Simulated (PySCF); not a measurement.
Donors bound to Zr(F)4. Isolated molecules, 0 K electronic values unless said otherwise. One relaxed conformer stands for each flexible species; it need not be the lowest. Strings in code marks are SMILES.

The dipole moment from two functionals at the same geometries (BP86-D3(BJ)/def2-SVP), both in PySCF: PBE-D3(BJ)/def2-TZVP and TPSSh-D3(BJ)/def2-TZVP. 

| species | TPSSh-D3(BJ)/def2-TZVP (D) |
|---|---|
| free Lewis acid ([Zr(F)4]) | 0.02 |
| free base NH3 (`N`) | 1.81 |
| free base H2O (`O`) | 2.09 |
| free base N(CH3)3 | 0.43 |
| free base pyridine | 2.20 |
| adduct with CH3CN ([Zr(F)4(CH3CN)]) | 8.79 |

Question: What does PBE-D3(BJ)/def2-TZVP give for each?

Answer: 
- free Lewis acid ([Zr(F)4]): 0.02
- free base NH3 (`N`): 1.80
- free base H2O (`O`): 2.07
- free base N(CH3)3: 0.35
- free base pyridine: 2.17
- adduct with CH3CN ([Zr(F)4(CH3CN)]): 8.64
Over these rows, drawn at random from the members with no instability flagged (it was tested for open shells, ions and some series alone), PBE minus TPSSh-D3(BJ): mean -0.05 D, from -0.15 D to 0.00 D.
